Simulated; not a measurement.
`O=C(O)CS` + CH₃OH → `COCS` + `O=CO`  (substitution at a C–C bond)

Gas-phase electronic energies from the program, PBE0-D4/def2-TZVP geometries. CCSD(T)/CBS adds triple-zeta CCSD(T) − MP2 to the extrapolated MP2 energy (def2 sets, frozen cores). This one scheme is used for every species. Functionals use def2-TZVPP. B3LYP here is the variant with VWN-RPA as its local correlation; programs differ in this. Each species was taken in one conformer, which may not be the lowest.

`O=C(O)CS`:

Z-matrix (Å, degrees):
```
C
S 1 1.813
C 1 1.502 2 111.7
H 1 1.090 2 110.2 3 -123.6
H 1 1.088 2 106.1 3 117.8
H 2 1.342 1 96.2 3 67.4
O 3 1.344 1 111.5 2 -74.0
O 3 1.199 1 125.4 2 105.8
H 7 0.967 3 106.8 1 178.1
```

CH₃OH:

Cartesian coordinates in Å:
```
C -0.233 0.245 0.112
O 0.406 -1.010 0.060
H -1.014 0.174 0.870
H -0.707 0.512 -0.841
H 0.451 1.051 0.403
H 1.098 -0.972 -0.603
```

`COCS`:

Z-matrix (Å, degrees):
```
C
O 1 1.407
H 1 1.098 2 111.0
H 1 1.095 2 111.3 3 -121.4
H 1 1.089 2 107.1 3 119.0
C 2 1.386 1 114.0 3 59.7
S 6 1.823 2 115.7 1 69.3
H 6 1.089 2 107.0 1 -169.1
H 6 1.098 2 111.8 1 -49.7
H 7 1.342 6 96.0 2 68.6
```

`O=CO`:

Z-matrix (Å, degrees):
```
C
O 1 1.194
O 1 1.335 2 125.1
H 1 1.099 2 125.1 3 -180.0
H 3 0.969 1 107.3 2 0.0
```

```tsv
level	ΔE (kJ/mol)	difference from CCSD(T)/CBS
PBE-D4	34.6	-9.7
r2SCAN-D4	38.1	-6.2
PBE0-D4	41.2	-3.1
B3LYP-D4	36.7	-7.6
ωB97X-V	40.1	-4.2
ωB97M-V	42.0	-2.3
B2PLYP	38.2	-6.1
PBE	34.1	-10.2
r2SCAN	38.0	-6.3
PBE0	40.7	-3.6
B3LYP	35.9	-8.4
HF/def2-TZVPP	43.4	-0.9
MP2/def2-TZVPP	44.0	-0.3
SCS-MP2/def2-TZVPP	41.9	-2.4
CCSD/def2-TZVPP	43.1	-1.2
CCSD(T)/def2-TZVPP	41.4	-2.9
HF/def2-QZVPP	43.5	-0.8
MP2/def2-QZVPP	45.7	1.4
SCS-MP2/def2-QZVPP	43.7	-0.6
HF/CBS(def2)	43.5	-0.8
MP2/CBS(def2)	46.8	2.5
CCSD/CBS(def2)	46.0	1.7
CCSD(T)/CBS	44.3	0
```

Largest T1 diagnostic among the species: 0.016.

From PBE to PBE0 (25 % exact exchange), in def2-TZVPP and without D4, ΔE moves by +6.6 kJ/mol.

CCSD(T)/CBS has its own doubt, a few kJ/mol and more with outer-core shells, so smaller differences from it don't rank the levels.

Wall times of runs on species here (5 to 10 atoms): PBE-D4/def2-TZVPP single point (4 runs), 1.4 to 3.3 s each on 2 threads; B97M-V/def2-TZVPP single point (3 runs), 3.7 to 13 s each on 2 threads; CCSD(T)/def2-TZVPP single point (4 runs), 6.5 s to 2.9 min each on 2 threads, plus one NVIDIA H100 GPU for one of the runs; CCSD(T)/def2-QZVPP single point (3 runs), 29 s to 8 min each on 2 threads, plus one NVIDIA H100 GPU for one of the runs. They ran on various AMD EPYC and Arm Neoverse processors (where recorded). Some hosts and some GPUs were shared, and the program was a development build.
